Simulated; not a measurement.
`CCC(=N)F` + H₂ → `CC(=N)F` + CH₄ at 700 K and 1 bar (hydrogenolysis of a C–C bond).

Calculated with an electronic-structure code (gas phase, PBE0-D4/def2-TZVP geometries, no zero-point term in ΔE). CBS: MP2 limit from def2 TZ/QZ plus the TZ coupled-cluster correction, frozen cores. This one scheme is used for every species. Each species was taken in one conformer, which may not be the lowest.

```tsv
species	CCSD(T)/CBS energy (Eh)	H − E (kJ/mol)	S (J/(mol·K))
`CCC(=N)F`	-272.25658	305.3	417.0
H₂	-1.17544	46.8	155.3
`CC(=N)F`	-232.99347	213.4	358.6
CH₄	-40.46206	145.9	224.0
```

H − E and S are ideal-gas, rigid-rotor, harmonic terms from PBE0-D4/def2-TZVP, for one conformer and one mirror image of each species. For small species the MP2-based limit differs from directly extrapolated CCSD(T) by up to some mEh (0.8 for H₂); such offsets cancel only in part. 1 Eh = 2625.50 kJ/mol, R = 8.31446 J/(mol·K).

Question: By hand: ΔE, ΔH, ΔS and ΔG.

Answer: ΔE = (-232.99347) + (-40.46206) − (-272.25658) − (-1.17544) = -0.02351 Eh = -61.7 kJ/mol. Δ(H − E) = 213.4 + 145.9 − 305.3 − 46.8 = 7.2, so ΔH = -54.5 kJ/mol. ΔS = 358.6 + 224.0 − 417.0 − 155.3 = 10.3 J/(mol·K). ΔG = -54.5 − 700 × (10.3)/1000 = -61.7 kJ/mol.

Question: By hand: the equilibrium constant, and the temperature at which ΔG would vanish if ΔH and ΔS stayed fixed.

Answer: log₁₀ K = −ΔG/(RT ln 10) = 4.6. ΔH and −TΔS have one sign here, so there is no such temperature.

The number of gas molecules stays the same, so ΔS is small and ΔH decides. A doubt of 5 kJ/mol in ΔE shifts log₁₀ K by 0.4 here. Other conformers and mirror images would add mixing entropy, several J/(mol·K) or more a flexible species. These are equilibria of isolated gas molecules and say nothing of rates. Largest T1 diagnostic: 0.012 (customary marks: 0.02 for closed shells, 0.045 for open ones).

ΔS is within the doubt of such terms, so its sign, and with it that verdict, could turn.

Wall times of runs on species here (2 to 11 atoms): PBE0-D4/def2-TZVP relaxation (4 runs), 0.15 to 24 s each; PBE0-D4/def2-TZVP vibrational analysis (4 runs), 0.15 s to 2 min each. They ran on 2 to 4 threads of Arm Neoverse V1 (where recorded). Some hosts were shared, so the times are rough. The program was a development build.
